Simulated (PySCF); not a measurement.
# C2H4FP: NMR shifts and electronic excitations

Aim: predict the NMR shifts and electronic excitations of C2H4FP (`[H]/P=C(/C)F`).

The runs use PySCF 2.14.0, with density-fitted response routines of our own; the level of theory stands in each step. All values are computed, except where a source is named. Atoms count from 0, in the outputs and in this text.

## Step 1: Starting geometry

8 atoms, charge 0, multiplicity 1; geometry from: GFN2-xTB, normal-mode sample at 600 K. It lies 1.24 eV above the xTB minimum.

Bonds of the start (Å): C0–C1 1.45, C1–F2 1.39, C1–P3 1.61, C0–H4 1.24, C0–H5 1.30, C0–H6 1.16, P3–H7 1.47.

## Step 2: Shielding tensors: PBE0/pcSseg-1

The job: settings as JSON, then the geometry in Å.

```
{"job": {"kind": "nmr", "xc": "PBE0", "basis": "pcSseg-1"}, "charge": 0, "multiplicity": 1}
C     -1.041358     0.058710    -0.007351
C      0.403854     0.046130    -0.030642
F      0.760000     1.346366     0.305334
P      1.564417    -1.054335    -0.242595
H     -1.641456     0.352518    -1.050925
H     -1.547794    -1.060828     0.430176
H     -1.269559     0.801777     0.847606
H      2.599498    -0.109270     0.205301
```

With the program's defaults for keys left out, this is: GIAO PBE0/pcSseg-1 NMR shielding, non-relativistic, gas phase.

Run with:

```
OMP_NUM_THREADS=1 python probes_run.py task.json out
```

One launch serves the whole session: the jobs run in the order shown.

Output:

```text
coarse grid: 7368 points
cycle   1  E = -519.3136811186  dE =  2.644e-01  |g| = 4.261e-01  |ddm| = 2.455e+00
cycle   2  E = -519.2811954674  dE =  3.249e-02  |g| = 6.515e-01  |ddm| = 6.496e-01
cycle   3  E = -519.3457579077  dE = -6.456e-02  |g| = 5.617e-02  |ddm| = 3.975e-01
cycle   4  E = -519.3463965849  dE = -6.387e-04  |g| = 2.350e-02  |ddm| = 7.196e-02
cycle   5  E = -519.3465311139  dE = -1.345e-04  |g| = 5.053e-03  |ddm| = 2.408e-02
cycle   6  E = -519.3465360534  dE = -4.940e-06  |g| = 2.715e-03  |ddm| = 6.636e-03
final grid: 67440 points
cycle   7  E = -519.3777941843  dE = -1.175e-06  |g| = 1.004e-02  |ddm| = 2.159e-02
cycle   8  E = -519.3777151848  dE =  7.900e-05  |g| = 1.943e-02  |ddm| = 2.752e-02
cycle   9  E = -519.3778223966  dE = -1.072e-04  |g| = 1.141e-03  |ddm| = 1.901e-02
cycle  10  E = -519.3778226805  dE = -2.839e-07  |g| = 2.190e-04  |ddm| = 1.159e-03
cycle  11  E = -519.3778226873  dE = -6.752e-09  |g| = 1.093e-04  |ddm| = 2.571e-04
cycle  12  E = -519.3778226895  dE = -2.216e-09  |g| = 2.485e-05  |ddm| = 9.878e-05
cycle  13  E = -519.3778226896  dE = -1.282e-10  |g| = 6.895e-06  |ddm| = 2.319e-05
converged SCF energy = -519.3778226896

GIAO shielding tensors (ppm)
atom      isotropic    diamagn.    paramagn.     s11        s22        s33       span
  0 C      139.452     248.529    -109.077    125.675    129.793    162.888     37.213
  1 C      -33.836     255.185    -289.021   -215.909     52.434     61.967    277.876
  2 F       97.359     477.433    -380.075    -26.501    119.191    199.387    225.889
  3 P      249.186     967.685    -718.500    -19.104    307.180    459.481    478.584
  4 H       25.220      24.574       0.647     22.380     23.026     30.255      7.874
  5 H       24.761      24.449       0.313     21.371     23.884     29.029      7.658
  6 H       26.805      27.577      -0.772     23.150     26.966     30.300      7.150
  7 H       25.248      27.816      -2.568     22.054     25.357     28.333      6.279
```

Run time: 36 s. Hardware: 1 thread of Intel Xeon at 2.50GHz, shared host; peak memory 0.43 GiB.

The references, computed at this level on geometries of the same kind, shield at (ppm): 1H TMS 31.72, 13C TMS 186.9, 19F CFCl3 170.9, 31P H3PO4 318.4. Their shielding less the atom's gives the shift. The references are single molecules in the gas phase. Each atom is listed at this fixed geometry, with no averaging over motion; a spectrum would average atoms that exchange fast.

```tsv
atoms	environment	σ (ppm)	δ (ppm)
C1	carbon bonded to C, F, P	-33.8	220.8
C0	carbon bonded to C, 3 H	139.5	47.5
H5	hydrogen on a carbon bonded to C	24.76	6.96
H4	hydrogen on a carbon bonded to C	25.22	6.50
H7	hydrogen on a phosphorus bonded to C	25.25	6.47
H6	hydrogen on a carbon bonded to C	26.81	4.91
F2	fluorine bonded to C	97.4	73.6
P3	phosphorus bonded to C, H	249.2	69.2
```

The run also stored atomic charges by several schemes (e):

```tsv
atoms	Mulliken	IAO	Hirshfeld	ESP fit
C0	-0.39	-0.36	-0.10	-0.49
C1	0.02	0.04	0.03	0.31
F2	-0.30	-0.29	-0.09	-0.22
P3	0.11	0.17	0.02	-0.19
```

Mayer bond orders: C0–C1 1.01, C1–F2 0.90, C1–P3 1.77.

Orbitals, density, ELF and potential are computed afterwards from the orbital file.

Frontier orbitals at PBE0/pcSseg-1, with the share of their density that lies nearest to each atom:

```tsv
orbital	energy (eV)	lies on
HOMO	-7.42	P3 45 %; C1 30 %; F2 10 %
LUMO	-1.60	P3 40 %; C1 34 %; H4, H7 about 6 % each
```

ELF in a plane through or near 5 of the atoms.

Ten even steps from ' ' (0.00) to '@' (1.00):
```
                                                        
                                                        
                                                        
                      ......                            
                  ..::--==--::                          
                  ==####%%##**    ....                  
          ....    ++%%**==%%**  ::**++..                
        ==%%%%::  ..####****::..##%%**::                
      ::%%@@@@@@**  ..==##====++##%%**::                
      --@@@@@@@@@@--==++--::%%++--::++::..              
      --@@@@@@@@@@==##%%==::%%==@@::++::..              
        ++##@@@@++..::####++##****##**--..              
        ..::****..%%==..++::..==%%@@%%++::              
          ::**##==::..====    ::%%@@@@##--              
          ::##@@@@@@@@@@**      **%%%%++::              
          ..**%%@@@@@@@@**..    ..----                  
            ==##%%@@@@%%++                              
            ..--++****++::                              
                  ....                                  
                                                        
```
The map spans 10.5 Å across and 7.9 Å up, centred on the molecule. Atoms in the plane (x, y in Å): C0 (1.0, -0.1), C1 (-0.4, 0.0), F2 (-0.7, 1.4), P3 (-1.7, -1.0), H7 (-2.6, 0.0).

log10 of the density (e/Å³) in the same plane.

Ten even steps from ' ' (-4.0) to '@' (3.1):
```
                                                        
                                                        
                    ..::::....                          
                ..::----------::......                  
              ..::--========--::::......                
          ....::--==++++**++==------::::....            
      ....::::::--==++**%%**++==--==----::..            
      ..::--------==++****++++========----::..          
    ..::----==========++++++++++++++++==--::..          
    ..::--==++++++==++++****++++##**++==--::....        
    ..::--==++++++++++++****++**%%**++==--::....        
    ..::--====++++**++++++++++++++++++==--::....        
    ..::----==++++@@##++++======++++====--::..          
      ..::--==++++**++++==------======----::..          
      ..::----==++++++====--------------::..            
      ..::::--==========----::::::::::::....            
        ..::::------------::::....::......              
        ....::::::----::::::....                        
            ....::::::::....                            
            ..............                              
```
The map spans 10.5 Å across and 7.9 Å up, centred on the molecule. Atoms in the plane (x, y in Å): C0 (1.0, -0.1), C1 (-0.4, 0.0), F2 (-0.7, 1.4), P3 (-1.7, -1.0), H7 (-2.6, 0.0).

On the surface of density 0.002 e/bohr³ the electrostatic potential runs from -0.80 V near F2 to 1.08 V near H4.

## Step 3: Excited states and response: CAM-B3LYP/def2-SVPD

The job, as its differences from that of step 2:

```diff
@@ -1,2 +1,2 @@
-{"job": {"kind": "nmr", "xc": "PBE0", "basis": "pcSseg-1"}, "charge": 0, "multiplicity": 1}
+{"job": {"kind": "uv", "xc": "CAM-B3LYP", "basis": "def2-SVPD", "nstates": 5, "ntriplets": 2}, "charge": 0, "multiplicity": 1}
 C     -1.041358     0.058710    -0.007351
```

With the program's defaults for keys left out, this is: TDDFT CAM-B3LYP/def2-SVPD, vertical, gas phase, core orbitals frozen in the response.

Output:

```text
coarse grid: 7368 points
cycle   1  E = -519.3295764031  dE =  2.570e-01  |g| = 4.499e-01  |ddm| = 3.148e+00
cycle   2  E = -519.3082321166  dE =  2.134e-02  |g| = 6.206e-01  |ddm| = 8.047e-01
cycle   3  E = -519.3730509834  dE = -6.482e-02  |g| = 3.448e-02  |ddm| = 4.234e-01
cycle   4  E = -519.3733891510  dE = -3.382e-04  |g| = 1.615e-02  |ddm| = 7.971e-02
cycle   5  E = -519.3734716616  dE = -8.251e-05  |g| = 5.213e-03  |ddm| = 2.882e-02
cycle   6  E = -519.3734808829  dE = -9.221e-06  |g| = 1.150e-03  |ddm| = 8.229e-03
final grid: 67440 points
cycle   7  E = -519.4396990843  dE = -1.325e-05  |g| = 3.199e-03  |ddm| = 3.065e-02
cycle   8  E = -519.4396982006  dE =  8.837e-07  |g| = 4.142e-03  |ddm| = 4.828e-03
cycle   9  E = -519.4397008216  dE = -2.621e-06  |g| = 2.110e-04  |ddm| = 2.394e-03
cycle  10  E = -519.4397008369  dE = -1.536e-08  |g| = 7.876e-05  |ddm| = 5.431e-04
cycle  11  E = -519.4397008399  dE = -2.962e-09  |g| = 1.722e-05  |ddm| = 1.777e-04
cycle  12  E = -519.4397008401  dE = -1.789e-10  |g| = 1.384e-05  |ddm| = 5.056e-05
converged SCF energy = -519.4397008401

Static polarisability (au): isotropic 56.494, principal 42.772 52.708 74.001

Singlet excitations
state   eV       nm        f      main configurations
  1   5.2294    237.1   0.09011   H-1->L 0.49, H->L 0.47
  2   5.6001    221.4   0.17076   H-1->L 0.49, H->L 0.44
  3   6.2149    199.5   0.04219   H->L+2 0.48, H->L+1 0.43
  4   6.8546    180.9   0.00876   H->L+1 0.48, H->L+2 0.38, H->L+3 0.09
  5   7.2890    170.1   0.00250   H-3->L 0.86, H-2->L 0.08

Triplet excitations (Tamm-Dancoff, eV): 2.9386 4.4955
```

It took 29 s on 1 thread of Intel Xeon at 2.50GHz, shared host; peak memory 0.53 GiB.

The orbitals next to the gap, with their largest atomic shares:

```tsv
orbital	eV	atoms
HOMO−3	-12.02	F2 24 %, C1 21 %, P3 20 %
HOMO−2	-11.76	C0 38 %, H5 20 %, F2 12 %
HOMO−1	-9.78	P3 64 %, H7 13 %, F2 11 %
HOMO	-8.68	P3 40 %, C1 34 %, F2 10 %
LUMO	-0.52	P3 41 %, C1 31 %, H7 6 %
LUMO+1	1.06	C0 27 %, P3 20 %, C1 15 %
LUMO+2	1.65	P3 35 %, H7 17 %, C1 12 %
```

With each of the 5 states as a Gaussian band of 0.4 eV half-width at 1/e, the curve within the window shown has maxima at 224 nm (ε 8,900) L/(mol cm). Beyond the last state computed it falls off for lack of states. The curve at chosen wavelengths:

(nm, ε (L/mol/cm)): (163, 70), (167, 145), (171, 246), (175, 358), (180, 502), (184, 672), (188, 980), (192, 1433), (196, 1954), (200, 2533), (205, 3566), (209, 4805), (213, 6298), (217, 7693), (221, 8617), (225, 8874), (230, 8312), (234, 7365), (238, 6192), (242, 4957), (246, 3785), (250, 2756), (255, 1735), (259, 1137), (263, 713), (267, 428)

Leading natural transition orbitals of singlet state 2: the hole lies on P3 50 %; C1 19 %; H7 13 %; the particle on P3 39 %; C1 33 %; H7 11 %.

Leading natural transition orbitals of singlet state 1: the hole lies on P3 55 %; H7 16 %; C1 13 %; the particle on P3 40 %; C1 33 %; H7 11 %.

Further results of this job:

```tsv
property	computed
dipole moment (D)	1.18
polarisability (Å³)	8.37
HOMO–LUMO gap (eV)	8.16
−ε(HOMO) (eV)	8.68
```

## Step 4: Results

```
                                quantity                        value
  13C shifts against TMS (PBE0/pcSseg-1)              220.8, 47.5 ppm
   1H shifts against TMS (PBE0/pcSseg-1)   6.96, 6.50, 6.47, 4.91 ppm
19F shifts against CFCl3 (PBE0/pcSseg-1)                     73.6 ppm
31P shifts against H3PO4 (PBE0/pcSseg-1)                     69.2 ppm
   surface potential, least and greatest           -0.80 V and 1.08 V
    lowest singlet (CAM-B3LYP/def2-SVPD)  5.23 eV (237 nm), f = 0.090
brightest single state of those computed  state 2, 5.60 eV, f = 0.171
                          lowest triplet                      2.94 eV
```

**Reading.** Shifts at one fixed geometry are not the observed spectrum, which averages over the motion. At PBE0/pcSseg-1: The widest tensor belongs to P3: span 479 ppm, with a paramagnetic part of -718 ppm. At PBE0/pcSseg-1, counted by nearest atom on the grid, the HOMO lies on P3 45 %; C1 30 %, the LUMO on P3 40 %; C1 34 %. The first singlet state (HOMO−1→LUMO 0.49, HOMO→LUMO 0.47) lies at 5.23 eV and is bright; of the 5 states computed, the strongest absorption comes from state 2 at 5.60 eV. The lowest triplet lies 2.29 eV below the lowest singlet (triplets in Tamm-Dancoff, singlets in full TDDFT).
